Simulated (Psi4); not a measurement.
# HF/STO-3G run of C2H6S (SMILES CSC)

Aim: the vertical ionisation energy of C2H6S at HF/STO-3G, from 2 runs. 

The results are computed with Psi4 1.11.

1 further run of the same task is left out (set aside as unsound or not needed).

## (1) The molecule

C2H6S: 9 atoms, total charge 0, spin state singlet. SMILES: `CSC`. The coordinates come from a PBE0-D4/def2-TZVP relaxation.

Bond lengths: C1–S2 1.795 Å, S2–C3 1.795 Å, C1–H4 1.092 Å, C1–H5 1.090 Å, C1–H6 1.092 Å, C3–H7 1.092 Å, C3–H8 1.090 Å, C3–H9 1.092 Å. Some angles: C1–S2–C3 99.4°, S2–C1–H4 111.2°, S2–C1–H5 107.2°, S2–C1–H6 111.2°, S2–C3–H7 111.2°, S2–C3–H8 107.2°, S2–C3–H9 111.2°, H4–C1–H5 108.7°, H4–C1–H6 109.7°, H5–C1–H6 108.7°.

## (2) Energy and forces at HF/STO-3G

The input, input.dat:

```
memory 1.6 GB

molecule {
  0 1
  C     -0.474900     1.046900    -0.732500
  S      0.826500    -0.185400    -0.836000
  C      0.522600    -1.063400     0.700100
  H     -1.461300     0.579200    -0.706700
  H     -0.404700     1.666000    -1.627400
  H     -0.347400     1.684100     0.145100
  H     -0.474300    -1.508800     0.710500
  H      1.262800    -1.861300     0.767400
  H      0.639300    -0.403800     1.562500
  symmetry c1
}

set basis STO-3G
set reference rhf
set puream true
set e_convergence 1e-09
set d_convergence 1e-08
set scf_type pk

e_tot, wfn = gradient('scf', return_wfn=True)
oeprop(wfn, 'DIPOLE', 'MAYER_INDICES', 'LOWDIN_CHARGES')
```

Launch:

```
$ psi4 -i input.dat -o output.dat -n 1
```

output.dat, cut to the lines that bear on the results:

```text
[...]
  Running in c1 symmetry.
[...]
  Nuclear repulsion =  111.397065897572247
[...]
  Multiplicity = 1
[...]
  Nalpha       = 17
  Nbeta        = 17
[...]
    Number of basis functions: 25
[...]
   @RHF iter   1:  -471.44761326994904   -2.53612e+00   8.18379e-03 ADIIS/DIIS
[...]
   @RHF iter   8:  -471.48216222561911   -3.97904e-12   5.55191e-09 DIIS
[...]
    Orbital Energies [Eh]
    ---------------------
    Doubly Occupied:
       1A    -90.740804     2A    -11.037643     3A    -11.037624
       4A     -8.641837     5A     -6.274232     6A     -6.271853
       7A     -6.269055     8A     -1.002294     9A     -0.899954
      10A     -0.742467    11A     -0.559520    12A     -0.555799
      13A     -0.531256    14A     -0.522618    15A     -0.425433
      16A     -0.346387    17A     -0.244446
[...]
  @RHF Final Energy:  -471.48216222561911
   => Energetics <=
    Nuclear Repulsion Energy =            111.3970658975722472
    One-Electron Energy =                -873.5520108033744009
    Two-Electron Energy =                 290.6727826801830474
    Total Energy =                       -471.4821622256191063
[...]
  -Total Gradient:
     Atom            X                  Y                   Z
    ------   -----------------  -----------------  -----------------
       1       -0.002167877044     0.001678017195     0.000627288816
       2       -0.003820776722     0.000831926869     0.003901995318
       3       -0.000926995608    -0.001014401405     0.002459098690
       4       -0.002769102986    -0.005384271231    -0.001249651447
       5        0.002882565814     0.000965282956    -0.005026820627
       6        0.004288565509     0.001633970086     0.004170724791
       7       -0.004542023993    -0.001543474151    -0.003854760046
       8        0.004575773135    -0.002619552591    -0.002589540469
       9        0.002479871899     0.005452502272     0.001561664974
[...]
 Multipole Moments:
 ------------------------------------------------------------------------------------
     Multipole            Electronic (a.u.)      Nuclear  (a.u.)        Total (a.u.)
 ------------------------------------------------------------------------------------
 L = 1.  Multiply by 2.5417464519 to convert [e a0] to [Debye]
 Dipole X            :          2.8627377           -3.1025308           -0.2397932
 Dipole Y            :         -0.6317737            0.6846892            0.0529155
 Dipole Z            :         -2.9239593            3.1688697            0.2449104
 Magnitude           :                                                    0.3468169
[...]
```

Run time: 1.2 s. Hardware: 1 thread of AMD EPYC 9R45 (Zen 5), shared host; peak memory 0.18 GiB.

## (3) The doublet cation at the same level

The input, c2h6s.xyz:

```xyz
9
C2H6S
C     -0.474900     1.046900    -0.732500
S      0.826500    -0.185400    -0.836000
C      0.522600    -1.063400     0.700100
H     -1.461300     0.579200    -0.706700
H     -0.404700     1.666000    -1.627400
H     -0.347400     1.684100     0.145100
H     -0.474300    -1.508800     0.710500
H      1.262800    -1.861300     0.767400
H      0.639300    -0.403800     1.562500
```

The input, c2h6s.py:

```python
import psi4

psi4.set_memory('1600 MB')
psi4.set_num_threads(1)
psi4.core.set_output_file('c2h6s.out', False)

with open('c2h6s.xyz') as f:
    atoms = ''.join(f.readlines()[2:])
m = psi4.geometry('1 2\n' + atoms + 'symmetry c1')

options = {'basis': 'STO-3G', 'reference': 'uhf', 'puream': True, 'e_convergence': 1e-09, 'd_convergence': 1e-08, 'scf_type': 'pk', 'maxiter': 200}
psi4.set_options(options)

e, wfn = psi4.gradient('scf', molecule=m, return_wfn=True)
psi4.oeprop(wfn, 'MULLIKEN_CHARGES', 'MAYER_INDICES', 'DIPOLE')
print('gradient / Eh bohr^-1')
print(e.np.round(6))
print(f'energy = {wfn.energy():.10f} Eh')
for k, v in sorted(psi4.core.scalar_variables().items()):
    print(f'{k:45s} {v:18.10f}')
```

Launch:

```
$ python c2h6s.py
```

c2h6s.out, cut to the lines that bear on the results:

```text
[...]
  Running in c1 symmetry.
[...]
  Nuclear repulsion =  111.397065897572247
[...]
  Multiplicity = 2
[...]
  Nalpha       = 17
  Nbeta        = 16
[...]
    Number of basis functions: 25
[...]
   @UHF iter   1:  -471.23862879013620   -2.32713e+00   9.09203e-03 DIIS/ADIIS
[...]
   @UHF iter  12:  -471.28251368968500   -5.11591e-13   7.26507e-09 DIIS
[...]
   @S^2 Observed:                7.590387469E-01
[...]
  @UHF Final Energy:  -471.28251368968500
   => Energetics <=
    Nuclear Repulsion Energy =            111.3970658975722472
    One-Electron Energy =                -861.9110746418459712
    Two-Electron Energy =                 279.2314950545887200
    Total Energy =                       -471.2825136896850040
  UHF NO Occupations:
  HONO-2 :   15  A 1.9979503
  HONO-1 :   16  A 1.9979073
[...]
  -Total Gradient:
     Atom            X                  Y                   Z
    ------   -----------------  -----------------  -----------------
       1        0.014925146755    -0.023940690799     0.011501107944
       2       -0.003374596422     0.000736831888     0.003448060693
       3       -0.006895039586     0.022142529662    -0.019782332656
       4       -0.004479284592     0.003900583649    -0.001492918486
       5        0.000901025957     0.000553329832    -0.001901111231
       6       -0.003115583073     0.005270318312    -0.000426545842
       7       -0.000494669256    -0.004437655907     0.004173498438
       8        0.001698093296    -0.001134949793    -0.000752217427
       9        0.000834906924    -0.003090296845     0.005232458567
[...]
 Multipole Moments:
 ------------------------------------------------------------------------------------
     Multipole            Electronic (a.u.)      Nuclear  (a.u.)        Total (a.u.)
 ------------------------------------------------------------------------------------
 L = 1.  Multiply by 2.5417464519 to convert [e a0] to [Debye]
 Dipole X            :          2.8899573           -3.1025308           -0.2125736
 Dipole Y            :         -0.6377605            0.6846892            0.0469287
 Dipole Z            :         -2.9517479            3.1688697            0.2171218
 Magnitude           :                                                    0.3074601
[...]
```

On the terminal:

```text
gradient / Eh bohr^-1
[[ 0.014925 -0.023941  0.011501]
 [-0.003375  0.000737  0.003448]
 [-0.006895  0.022143 -0.019782]
 [-0.004479  0.003901 -0.001493]
 [ 0.000901  0.000553 -0.001901]
 [-0.003116  0.00527  -0.000427]
 [-0.000495 -0.004438  0.004173]
 [ 0.001698 -0.001135 -0.000752]
 [ 0.000835 -0.00309   0.005232]]
energy = -471.2825136897 Eh
CURRENT ENERGY                                   -471.2825136897
CURRENT REFERENCE ENERGY                         -471.2825136897
DD SOLVATION ENERGY                                 0.0000000000
HF KINETIC ENERGY                                 464.6569824157
HF POTENTIAL ENERGY                              -935.9394961054
HF TOTAL ENERGY                                  -471.2825136897
HF VIRIAL RATIO                                     2.0142589728
NUCLEAR REPULSION ENERGY                          111.3970658976
ONE-ELECTRON ENERGY                              -861.9110746418
PCM POLARIZATION ENERGY                             0.0000000000
PE ENERGY                                           0.0000000000
SCF ITERATION ENERGY                             -471.2825136897
SCF ITERATIONS                                     12.0000000000
SCF TOTAL ENERGY                                 -471.2825136897
TWO-ELECTRON ENERGY                               279.2314950546
```

Run time: 1.1 s. Hardware: 1 thread of AMD EPYC 9R45 (Zen 5), shared host; peak memory 0.18 GiB.

## (4) Outcome

Level: HF/STO-3G.

| quantity | value |
| --- | --- |
| singlet C2H6S: total energy | -471.48216 Eh |
| singlet C2H6S: dipole moment | 0.88 D |
| singlet C2H6S: HOMO energy | -6.65 eV |
| singlet C2H6S: LUMO energy | 12.72 eV |
| singlet C2H6S: HOMO–LUMO gap | 19.37 eV |
| singlet C2H6S: largest force on an atom | 0.319 eV/Å |
| doublet cation: total energy | -471.28251 Eh |
| doublet cation: HOMO energy (highest over α and β) | -17.99 eV |
| doublet cation: LUMO energy (lowest over α and β) | -4.17 eV |
| doublet cation: ⟨S²⟩ | 0.759 |
| doublet cation: largest force on an atom | 1.567 eV/Å |
| vertical ionisation energy (to the doublet cation) | 5.433 eV |

What this shows: Removing an electron at fixed nuclei costs 5.43 eV (125 kcal/mol). The largest force (singlet C2H6S) is 0.32 eV/Å: the shape isn't a stationary point for this species at this level. The negative HOMO energy of the first species, 6.65 eV, lies 1.22 eV above that difference. In a minimal basis such a difference can be off by several eV, whatever the method. Mulliken charges (doublet cation) run from -0.27 on C3 to +0.67 on S2.
